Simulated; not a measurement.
Cartesian coordinates in Å:
```
C -1.2676 -1.8142 -0.6286
C -0.6820 -0.7716 -0.5579
C 0.0566 0.4748 -0.4328
C 0.8242 0.5860 0.8612
F 0.9299 0.5884 -1.4794
Cl -1.1030 1.8423 -0.5668
H -1.7941 -2.7368 -0.7026
H 0.1430 0.5206 1.7081
H 1.3475 1.5416 0.8850
H 1.5457 -0.2310 0.9138
```

Charge 0, multiplicity 1.

Task: List the PBE/def2-TZVPP orbital energies in eV. (Estimate.)

Result: The calculation gave: Occupied: -2739.13, -660.47, -273.53, -269.61, -269.51, -269.46, -249.69, -190.47, -190.18, -190.17, -30.86, -21.93, -19.50, -18.66, -16.44, -14.17, -13.04, -12.67, -12.15, -10.33, -10.30, -9.23, -9.18, -7.94, -7.55, -7.41, -7.12. Lowest empty: -1.48, -0.93, 0.47, 0.76, 1.23, 2.05, 2.25, 2.56.
